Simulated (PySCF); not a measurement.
Work out the structure from these simulated measurements.

Formula: C5H7Cl.

| Quantity | Value |
| --- | --- |
| NMR, other nuclei | isotropic shieldings of nuclei other than C and H, by class: 762 (1 Cl) ppm [GIAO PBE0/pcSseg-1] |
| UV, first state | lowest singlet excitation: 6.58 eV (188 nm, f = 0.198) [TDDFT PBE0/def2-SVPD] |
| Polarisability | 72.2 au [PBE0/def2-SVPD] |
| 1H NMR | chemical shifts (computed TMS as zero) by class: 5.32 (2 H), 4.30 (1 H), 3.33 (2 H), 3.08 (2 H) ppm [GIAO PBE0/pcSseg-1] |
| Rotational structure | rotational constants A, B, C: 8.962, 1.592, 1.465 GHz [GFN2-xTB] |
| Dipole | 1.84 D [PBE0/def2-SVPD] |
| 13C NMR | chemical shifts (computed TMS as zero) by class: 149.6 (1 C), 115.5 (1 C), 53.0 (1 C), 46.4 (2 C) ppm [GIAO PBE0/pcSseg-1] |
| Triplet | lowest triplet excitation (Tamm–Dancoff): 4.21 eV [TDA PBE0/def2-SVPD] |

Gas-phase values; electronic properties from PySCF, density fitting. Levels stand in brackets. Isolated species at its GFN2-xTB geometry (one conformer only). Each NMR value is the plain mean over a class of atoms that symmetry, rotation or inversion makes alike.

**Question.** What is the compound? Reason from the data.

**Answer.** Numbering: `[CH2:1]=[C:2]1[CH2:3][CH:4]([Cl:5])[CH2:6]1`. Its formula, C5H7Cl, gives 2 degrees of unsaturation: 1 ring and 1 π bond in the structure found. 5 carbons fall into 4 classes; from least to most shielded: fully substituted alkene carbon [C2] (149.6 ppm), terminal =CH2 carbon [C1] (115.5 ppm), sp3 C–Cl carbon [C4] (53.0 ppm), allylic carbon [C3/C6] (46.4 ppm, 2 C). Hydrogen classes from least to most shielded: 2 H on a terminal =CH2 carbon, C1 (5.32 ppm), 1 H on an sp3 C–Cl carbon, C4 (4.30 ppm), 2 H on 2 allylic carbons, C3/C6 (3.33 ppm), 2 H on 2 allylic carbons, C3/C6 (3.08 ppm). The other shieldings belong to: 762 ppm, alkyl chlorine [Cl5]. The optimised geometry has point group Cs and is an asymmetric top. Structure: `C=C1CC(Cl)C1`. Computed isomers that give other values at the same levels: `ClC1=CCCC1` (rotational constant A: 7.284 GHz; this holds for the one conformer computed); `ClC12CC(C1)C2` (rotational constant A: 6.302 GHz; this holds for the one conformer computed); `C=CCC(=C)Cl` (13C chemical shifts (computed TMS as zero) by class: 155.7 (1 C), 144.2 (1 C), 122.1 (1 C), 118.2 (1 C), 51.2 (1 C) ppm). The assignments are read from this structure; whether some other isomer fits the data as well wasn't checked.

Run times: 5 timed runs behind this (inputs of 13 atoms) took 15 to 37 s of wall time each (median 22 s), on one thread of Intel Xeon Platinum 8488C (where recorded). Of these: PBE0/pcSseg-1 NMR shielding (2 runs), 15 to 16 s each; TDDFT PBE0/def2-SVPD, 22 s. The times give a sense of scale, and aren't a controlled comparison. Some hosts were shared, so the times are rough.
